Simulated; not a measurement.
in.yaml

```yaml
crystal:
  periodic: [false, false, false]
  atoms:
    - {symbol: B, position_ang: [0.000000, -0.367281, 0.743567]}
    - {symbol: Be, position_ang: [0.000000, 0.357966, -1.030315]}
    - {symbol: H, position_ang: [0.000000, 0.738751, 1.236862]}
basis:
  gaussian: {orbitals: def2-mTZVP}
hamiltonian: {pseudopotentials: {relativity: scalar}}
correlation: {method: sc_nevpt2, electrons: all, active_space: {window: {electrons: 2, orbitals: 5}}}
scf: {lower_state_search: off}
```

```sh
$ dft run in.yaml --threads 1 --pin off --events-out ev --progress --plain --max-ram 2393MiB
```

The program prints:

```
these checks for a lower state are left out or cut short: stability, starts, cluster_reference, orbital_swaps, neighbouring_geometries, increment
356 factors; integrals over basis functions are off by at most 1.0e-3 eV
mean field evaluation 1: about -1079.7776 eV, gradient 8.4e0 eV
mean field evaluation 2: about -1079.7772 eV, gradient 8.4e0 eV
mean field evaluation 4: about -1080.3060 eV, gradient 1.2e0 eV
mean field evaluation 8: about -1080.3283 eV, gradient 1.9e-3 eV
mean field -1080.32825326 eV, -39.7013310346 hartree, gradient 2.0e-6 eV, S^2 0.000000; 0 other end points of the search recorded, 0 dependent functions left out
reference -1080.32825326 eV, -39.7013310346 hartree; 5, 5 occupied and 28, 28 virtual orbitals, 356 factors
state -1081.88076643 eV, -39.7583848412 hartree
state -1081.88076643 eV, -39.7583848412 hartree; corrected -1084.53016408 eV, -39.8557484092 hartree
Total energy: -1084.53016408 eV, -39.8557484092 hartree
Relativity: scalar
Checks for a lower state left out: stability, starts, cluster_reference, orbital_swaps, neighbouring_geometries, increment
```

Natural occupations: 1.5877 0.3928 0.0115 0.0064 0.0016.

Ran on 1 thread of Arm Neoverse V1, shared host: 0.3 s wall, 0.07 GiB peak host memory.
